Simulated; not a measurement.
# How the smallest direct gap on the k points sampled of spinel ZnGa₂O₄ moves with the method

No measured value is used here.

```json
[
 {"level (code)": "LDA+SOC", "value (eV)": "2.72"},
 {"level (code)": "PBE", "value (eV)": "2.80"},
 {"level (code)": "r²SCAN+SOC", "value (eV)": "3.38"},
 {"level (code)": "r²SCANh", "value (eV)": "4.30"},
 {"level (code)": "Hartree–Fock", "value (eV)": "13.66"}
]
```

Computed values are for a static lattice. Levels without +SOC have no spin–orbit coupling; where heavier elements are present it shifts gaps, mostly down, and can invert bands.  All values are at the same structure: the measured cell, with atoms relaxed with PBEsol. Cutoffs and k meshes differ between the levels. The program's density-functional and Hartree–Fock values are scalar-relativistic unless marked +SOC, with PAW data made under PBE.

The program is a code for electronic structure.
